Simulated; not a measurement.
Debugging a ladder of methods at one geometry of C3H4O2, SMILES CC(O)=C=O (the Python package of the program (0.2.0)).

The script, `c3h4o2.py`:
```python
from pathlib import Path

import dft as az
from ase import Atoms
import numpy as np

atoms = Atoms(['C', 'C', 'O', 'C', 'O', 'H', 'H', 'H', 'H'], positions=[
    (-0.5677, -0.8007, -0.2883),
    (0.2725, 0.355, 0.1284),
    (1.1672, 0.1008, 1.1115),
    (0.3387, 1.5771, -0.3579),
    (0.2368, 2.6443, -0.8248),
    (-1.305, -0.4242, -1.092),
    (0.0041, -1.5903, -0.6779),
    (-1.1735, -1.0957, 0.5392),
    (1.1154, -0.8125, 1.4447),
])
system = az.Crystal.molecule_from_ase(atoms)

setup = system.calculation().basis(gaussian='def2-SVPX')

print('functional    E (Ha)        dipole (D)   HOMO (eV)  LUMO (eV)')
for name in ['lda', 'cam_b3lyp', 'pbe', 'revpbe', 'b3lyp']:
    summary = setup.functional(name).forces().orbitals().run(threads=1, runs_dir='runs').report
    lines = Path(summary['orbitals_path']).read_text().splitlines()
    field_of = lambda key: [line.split('=')[1].strip() for line in lines if line.startswith(key)]
    orbitals = [(27.211386 * float(e), s, float(n)) for e, s, n in zip(field_of('Ene='), field_of('Spin='), field_of('Occup='))]
    homo = max(e for e, _, n in orbitals if n > 0.5)
    lumo = min(e for e, _, n in orbitals if n < 0.5)
    dipole = 4.803205 * np.linalg.norm(summary['charge_distribution']['dipole_moment_e_ang'])
    print(f'{name:10s} {summary["free_energy_ev"] / 27.211386246:14.6f} {dipole:9.3f} {homo:11.3f} {lumo:10.3f}')
```

```console
$ python c3h4o2.py
functional    E (Ha)        dipole (D)   HOMO (eV)  LUMO (eV)
Traceback (most recent call last):
  File "c3h4o2.py", line 24, in <module>
    summary = setup.functional(name).forces().orbitals().run(threads=1, runs_dir='runs').report
              ~~~~~~~~~~~~~~~~~~~~~~~~~~~~~~~~~~~~~~~~~~~~~~^^^^^^^^^^^^^^^^^^^^^^^^^^^^
  ...
dft.GaussianBasisError: pseudopotentials/gaussian/def2-svpx.bse can't be read: No such file or directory (os error 2)
```
(Library frames cut from the traceback.)

Find the fault and give the corrected script.

The fault: the library has no basis set of that name. The correction:

```diff
--- before
+++ after
@@ -19,3 +19,3 @@
 
-setup = system.calculation().basis(gaussian='def2-SVPX')
+setup = system.calculation().basis(gaussian='def2-SVP')
```

The mended script runs so:

Output of `python c3h4o2.py`:
```text
functional    E (Ha)        dipole (D)   HOMO (eV)  LUMO (eV)
lda           -264.754399     3.264      -4.208     -2.490
cam_b3lyp     -266.783119     3.363      -6.732      0.202
pbe           -266.598486     3.142      -4.063     -2.237
revpbe        -266.828637     3.113      -4.016     -2.149
b3lyp         -266.901202     3.306      -5.183     -1.330
```

Total energies depend on the basis set; only differences at equal settings carry meaning. The geometry is a force-field or estimated start, not a minimum of this method, and the basis set is short of its limit. A lower total doesn't mark the better method: functionals have no common bound, and MP2 and coupled cluster aren't variational. b3lyp holds the VWN-RPA fit, as in Gaussian; the form of ORCA and Turbomole is b3lyp5. Levels such as HOMO and LUMO are orbital energies: with these approximate functionals they aren't the ionisation energy and electron affinity, and their gap isn't the fundamental gap. Wall time of the script: 12 s on 1 thread of Arm Neoverse V2, on a shared host, peak memory 0.24 GiB.
